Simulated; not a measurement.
Reactions of C4H4S (`C=C1C=C1S`).

Gas-phase electronic energies from the program, PBE0-D4/def2-TZVP geometries. CCSD(T)/CBS adds triple-zeta CCSD(T) − MP2 to the extrapolated MP2 energy (def2 sets, frozen cores). This one scheme is used for every species, atoms too. DFT in def2-TZVPP. B3LYP here is the variant with VWN-RPA as its local correlation; programs differ in this. No spin–orbit coupling; open shells (•) take unrestricted orbitals. Spin–orbit coupling would lower the free atoms: a little for C, S. Each species was taken in one conformer, which may not be the lowest.

```json
{"reaction": "`C=C1C=C1S` + CH₃OH → `C=C1C=C1OC` + H₂S", "PBE0-D4 (eV)": "0.18", "PBE-D4 (eV)": "0.19", "B2PLYP (eV)": "0.18", "B3LYP-D4 (eV)": "0.16"}
{"reaction": "`C=C1C=C1S` + H₂O → `C=C1C=C1O` + H₂S", "PBE0-D4 (eV)": "0.30", "PBE-D4 (eV)": "0.31", "B2PLYP (eV)": "0.31", "B3LYP-D4 (eV)": "0.31"}
{"reaction": "`C=C1C=C1S` → 4 C• + 4 H• + S•", "PBE0-D4 (eV)": "39.61", "PBE-D4 (eV)": "40.62", "B2PLYP (eV)": "38.47", "B3LYP-D4 (eV)": "38.90"}
{"reaction": "`C=C1C=C1S` → `CC#CC=S`", "PBE0-D4 (eV)": "-0.70", "PBE-D4 (eV)": "-0.77", "B2PLYP (eV)": "-1.04", "B3LYP-D4 (eV)": "-0.95"}
```

Problem. Give the CCSD(T)/CBS values in the same order. (Best estimate.)

Solution. The calculation gave: 0.20, 0.39, 38.63, -0.99 eV.

Largest T1 diagnostic: 0.016, for `CC#CC=S`.

Wall-clock times of runs on species here (3 to 12 atoms): PBE0-D4/def2-TZVPP single point (7 runs), 0.2 to 4.3 s each; CCSD(T)/def2-TZVPP single point (7 runs), 0.3 s to 3.8 min each. They ran on 2 to 4 threads of Arm Neoverse V1 or Arm Neoverse V2 (where recorded). Some hosts were shared with other jobs. The program was a development build.
